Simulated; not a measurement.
The volume per atom in a series of structures.

Cell A: BeS (zinc blende, F-43m), 2 atoms in the cell, k-point mesh 12×12×12 on the run's own vectors.
```
CELL_PARAMETERS angstrom
      0.00000     2.43803     2.43803
      2.43803     0.00000     2.43803
      2.43803     2.43803     0.00000
ATOMIC_POSITIONS crystal
  Be 0.00000 0.00000 0.00000
  S  0.25000 0.25000 0.25000
```

Cell B: BeS (rock salt, Fm-3m), 2 atoms in the cell; this is a structure built by hand that this text hasn't matched to a measured one, k-point mesh 12×12×12 on the run's own vectors.
```
CELL_PARAMETERS angstrom
      0.00000     2.31459     2.31459
      2.31459     0.00000     2.31459
      2.31459     2.31459     0.00000
ATOMIC_POSITIONS crystal
  S  0.00000 0.00000 0.00000
  Be 0.50000 0.50000 0.50000
```

Computed with an electronic-structure code (plane waves, PAW), the program's default PAW set. Each column's cells are at rest at that level. The structures are the rest points that the relaxations reached, not proven lowest. The meshes named are those of the closing points.

Values (Å³):

| cell | PBE | r2SCAN (own geometry) |
|---|---|---|
| A | 14.49 | 14.42 |
| B | 12.40 | 12.44 |

With PBE the value of A exceeds that of B by 2.09 Å³. With r2SCAN (own geometry) the value of A exceeds that of B by 1.98 Å³.

The program is an electronic-structure code.
